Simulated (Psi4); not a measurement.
# CH4NO (SMILES CN[O]): UCAM-B3LYP/aug-cc-pVDZ

What is the vertical ionisation energy of CH4NO at UCAM-B3LYP/aug-cc-pVDZ? 

Program for the calculation: Psi4 1.11.

## Step 1: Starting point

CH4NO has 7 atoms, charge 0, and is taken as a doublet. SMILES: `CN[O]`. The shape is that of a GFN2-xTB optimisation.

Bond lengths: C1–N2 1.433 Å, N2–O3 1.274 Å, C1–H4 1.096 Å, C1–H5 1.089 Å, C1–H6 1.091 Å, N2–H7 1.020 Å. Angles: C1–N2–O3 122.3°, C1–N2–H7 117.9°, O3–N2–H7 117.6°, N2–C1–H4 111.4°, N2–C1–H5 108.2°, N2–C1–H6 109.7°, H4–C1–H5 108.8°, H4–C1–H6 108.6°, H5–C1–H6 110.1°.

## Step 2: A single-point energy at UCAM-B3LYP/aug-cc-pVDZ

Contents of ch4no.dat:

```
memory 1600 MB

molecule {
  0 2
  C
  N 1 1.432861
  O 2 1.274266 1 122.33132
  H 1 1.096042 2 111.41292 3 97.35046
  H 1 1.088566 4 108.8102 2 119.23538
  H 1 1.091097 5 110.07167 4 -118.94079
  H 2 1.019794 3 117.60765 1 163.09491
  symmetry c1
  no_reorient
  no_com
}

set {
  reference uks
  puream true
  e_convergence 1e-09
  d_convergence 1e-08
  scf_type pk
  dft_radial_points 99
  dft_spherical_points 590
  maxiter 200
}

E, wfn = energy('cam-b3lyp/aug-cc-pVDZ', return_wfn=True)
oeprop(wfn, 'MULLIKEN_CHARGES', 'LOWDIN_CHARGES', 'DIPOLE', title='CAM-B3LYP')
```

Launch:

```sh
$ psi4 -i ch4no.dat -o ch4no.out -n 1
```

ch4no.out:

```text
[...]
  Running in c1 symmetry.
[...]
  Nuclear repulsion =   76.794420630842950
[...]
  Multiplicity = 2
[...]
  Nalpha       = 13
  Nbeta        = 12
[...]
    Number of basis functions: 105
[...]
   @UKS iter   1:  -170.18778716801566   -3.90570e-01   5.56196e-03 DIIS/ADIIS
[...]
   @UKS iter  15:  -170.35832996385682   -6.42331e-12   5.98740e-09 DIIS
[...]
   @S^2 Observed:                7.550199198E-01
[...]
    Orbital Energies [Eh]
    ---------------------
    Alpha Occupied:
       1A    -19.237396     2A    -14.504443     3A    -10.302575
       4A     -1.191156     5A     -0.920702     6A     -0.759330
       7A     -0.609501     8A     -0.562894     9A     -0.549821
      10A     -0.481878    11A     -0.466006    12A     -0.345892
      13A     -0.278105
    Alpha Virtual:
      14A      0.006045    15A      0.024620    16A      0.035779
      17A      0.047706    18A      0.079287    19A      0.093675
      20A      0.115112    21A      0.119075    22A      0.125033
      23A      0.139268    24A      0.140079    25A      0.180744
[...]
  @UKS Final Energy:  -170.35832996385682
   => Energetics <=
    Nuclear Repulsion Energy =             76.7944206308429500
    One-Electron Energy =                -383.2746811064749863
    Two-Electron Energy =                 152.3871205609285937
    DFT Exchange-Correlation Energy =     -16.2651900491533894
    Empirical Dispersion Energy =           0.0000000000000000
    VV10 Nonlocal Energy =                  0.0000000000000000
    Total Energy =                       -170.3583299638568178
[...]
 Multipole Moments:
 ------------------------------------------------------------------------------------
     Multipole            Electronic (a.u.)      Nuclear  (a.u.)        Total (a.u.)
 ------------------------------------------------------------------------------------
 L = 1.  Multiply by 2.5417464519 to convert [e a0] to [Debye]
 Dipole X            :          0.0866042           -0.2186927           -0.1320885
 Dipole Y            :         -1.0810476            2.1242303            1.0431827
 Dipole Z            :          2.8779206           -3.6993371           -0.8214166
 Magnitude           :                                                    1.3343173
[...]
  Mulliken Charges: (a.u.)
   Center  Symbol    Alpha    Beta     Spin     Total
       1     C     2.38015  2.42908 -0.04894  1.19077
       2     N     3.56925  3.10337  0.46589  0.32738
       3     O     4.59347  4.03606  0.55742 -0.62953
       4     H     0.63350  0.59843  0.03507 -0.23192
       5     H     0.64869  0.64717  0.00152 -0.29586
       6     H     0.64262  0.63094  0.01168 -0.27356
       7     H     0.53231  0.55496 -0.02265 -0.08727
   Total alpha = 13.00000, Total beta = 12.00000, Total charge =  0.00000
  Lowdin Charges: (a.u.)
[...]
```

Run time: 44 s. Hardware: 1 thread of AMD EPYC 9R45 (Zen 5), shared host; peak memory 0.81 GiB.

## Step 3: The singlet cation: energy and forces at CAM-B3LYP/aug-cc-pVDZ

Contents of run.py:

```python
import psi4

psi4.set_memory('1600 MB')
psi4.set_num_threads(1)
psi4.set_output_file('psi4.out', False)

m = psi4.geometry("""
1 1
C
N 1 1.432861
O 2 1.274266 1 122.33132
H 1 1.096042 2 111.41292 3 97.35046
H 1 1.088566 4 108.8102 2 119.23538
H 1 1.091097 5 110.07167 4 -118.94079
H 2 1.019794 3 117.60765 1 163.09491
symmetry c1
""")

options = {'basis': 'aug-cc-pVDZ', 'puream': True, 'e_convergence': 1e-09, 'd_convergence': 1e-08, 'scf_type': 'pk', 'dft_radial_points': 99, 'dft_spherical_points': 590}
psi4.set_options(options)

result, w = psi4.gradient('CAM-B3LYP', molecule=m, return_wfn=True)
print('gradient / Eh bohr^-1')
print(result.np.round(6))
print(f'energy = {w.energy():.10f} Eh')
for k, v in sorted(psi4.core.scalar_variables().items()):
    print(f'{k:45s} {v:18.10f}')
```

Launch:

```sh
$ python run.py
```

psi4.out:

```text
[...]
  Running in c1 symmetry.
[...]
  Nuclear repulsion =   76.794420630842950
[...]
  Multiplicity = 1
[...]
  Nalpha       = 12
  Nbeta        = 12
[...]
    Number of basis functions: 105
[...]
   @RKS iter   1:  -169.92878432569589   -1.31567e-01   4.37226e-03 ADIIS/DIIS
[...]
   @RKS iter  13:  -170.02919003661825   -3.43903e-12   4.92757e-09 DIIS
[...]
    Orbital Energies [Eh]
    ---------------------
    Doubly Occupied:
       1A    -19.619062     2A    -14.895060     3A    -10.560329
       4A     -1.532584     5A     -1.229310     6A     -1.051646
       7A     -0.914441     8A     -0.860222     9A     -0.847888
      10A     -0.736380    11A     -0.722260    12A     -0.672499
[...]
  @RKS Final Energy:  -170.02919003661825
   => Energetics <=
    Nuclear Repulsion Energy =             76.7944206308429500
    One-Electron Energy =                -375.4161057211061916
    Two-Electron Energy =                 144.5937389921101612
    DFT Exchange-Correlation Energy =     -16.0012439384651941
    Empirical Dispersion Energy =           0.0000000000000000
    VV10 Nonlocal Energy =                  0.0000000000000000
    Total Energy =                       -170.0291900366182460
[...]
 Multipole Moments:
 ------------------------------------------------------------------------------------
     Multipole            Electronic (a.u.)      Nuclear  (a.u.)        Total (a.u.)
 ------------------------------------------------------------------------------------
 L = 1.  Multiply by 2.5417464519 to convert [e a0] to [Debye]
 Dipole X            :          0.0409883           -0.2186927           -0.1777044
 Dipole Y            :         -0.9543366            2.1242303            1.1698937
 Dipole Z            :          2.9959214           -3.6993371           -0.7034157
 Magnitude           :                                                    1.3765987
[...]
  -Total Gradient:
     Atom            X                  Y                   Z
    ------   -----------------  -----------------  -----------------
       1       -0.021815455498     0.011926649769     0.008723850870
       2        0.029130247850     0.114996358896    -0.045472163768
       3       -0.008312170796    -0.107973784018     0.061511196979
       4        0.008841247686    -0.004181093651    -0.006453327901
       5       -0.000581913841     0.005263237969     0.000570521569
       6       -0.001646555495    -0.007936078336    -0.001140526967
       7       -0.005613398964    -0.012094609388    -0.017739953626
[...]
```

Standard output:

```text
gradient / Eh bohr^-1
[[-0.021815  0.011927  0.008724]
 [ 0.02913   0.114996 -0.045472]
 [-0.008312 -0.107974  0.061511]
 [ 0.008841 -0.004181 -0.006453]
 [-0.000582  0.005263  0.000571]
 [-0.001647 -0.007936 -0.001141]
 [-0.005613 -0.012095 -0.01774 ]]
energy = -170.0291900366 Eh
CURRENT ENERGY                                   -170.0291900366
CURRENT REFERENCE ENERGY                         -170.0291900366
DD SOLVATION ENERGY                                 0.0000000000
DFT FUNCTIONAL TOTAL ENERGY                      -170.0291900366
DFT TOTAL ENERGY                                 -170.0291900366
DFT VV10 ENERGY                                     0.0000000000
DFT XC ENERGY                                     -16.0012439385
GRID ELECTRONS ALPHA                               11.9999999405
GRID ELECTRONS BETA                                11.9999999405
GRID ELECTRONS TOTAL                               23.9999998809
NUCLEAR REPULSION ENERGY                           76.7944206308
ONE-ELECTRON ENERGY                              -375.4161057211
PCM POLARIZATION ENERGY                             0.0000000000
PE ENERGY                                           0.0000000000
SCF ITERATION ENERGY                             -170.0291900366
SCF ITERATIONS                                     13.0000000000
SCF TOTAL ENERGY                                 -170.0291900366
TWO-ELECTRON ENERGY                               144.5937389921
XC GRID RADIAL POINTS                              99.0000000000
XC GRID SPHERICAL POINTS                          590.0000000000
XC GRID TOTAL POINTS                           392728.0000000000
```

Run time: 34 s. Hardware: 1 thread of AMD EPYC 9R45 (Zen 5), shared host; peak memory 0.8 GiB.

## Step 4: Summary of results

Level: UCAM-B3LYP/aug-cc-pVDZ.

| quantity | value |
| --- | --- |
| doublet CH4NO: total energy | -170.35833 Eh |
| doublet CH4NO: dipole moment | 3.39 D |
| doublet CH4NO: HOMO energy (highest over α and β) | -7.57 eV |
| doublet CH4NO: LUMO energy (lowest over α and β) | -0.19 eV |
| doublet CH4NO: ⟨S²⟩ | 0.755 |
| singlet cation: total energy | -170.02919 Eh |
| singlet cation: HOMO energy | -18.30 eV |
| singlet cation: LUMO energy | -10.34 eV |
| singlet cation: HOMO–LUMO gap | 7.96 eV |
| singlet cation: largest force on an atom | 6.533 eV/Å |
| vertical ionisation energy (to the singlet cation) | 8.956 eV |

In words: Removing an electron at fixed nuclei costs 8.96 eV (207 kcal/mol). Only the singlet of the ionised species was computed; a triplet could lie lower.
